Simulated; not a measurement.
`[c]1cccs1` radical. The species carries charge 0 and has multiplicity 2.

```xyz
8

C     0.850   -0.863   -1.062
C    -0.253   -1.101   -0.320
C    -0.556    0.057    0.457
C     0.319    1.084    0.261
S     1.539    0.667   -0.879
H    -0.821   -2.021   -0.311
H    -1.397    0.116    1.136
H     0.319    2.061    0.718
```

(1) List the harmonic frequencies (cm⁻¹, unscaled) at PBE0-D4/def2-TZVP. (Estimate.)

(2) Is this a minimum?

(3) Give the ideal-gas thermochemistry at 298.15 K and 1 bar (rigid rotor, harmonic oscillator; point group Cs, symmetry number 1).

Answers

(1) The calculation gave: 399, 537, 617, 688, 750, 791, 852, 880, 905, 1052, 1098, 1228, 1355, 1437, 1569, 3218, 3244, 3262.

(2) Yes, all 18 modes are real.

(3) Zero-point energy 142.8 kJ/mol; H(298) − E = 156.0 kJ/mol; entropy 289.0 J/(mol·K), of which translation 164.0, rotation 105.0, vibration 14.3, electronic 5.8; G(298) − E = 69.8 kJ/mol.

Wall-clock times of runs on this molecule (8 atoms): PBE0-D4/def2-TZVP relaxation, 26 s; PBE0-D4/def2-TZVP vibrational analysis, 1.9 min. They ran on 4 threads of Arm Neoverse V1. The hosts were shared, so the times are rough. The program was a development build.
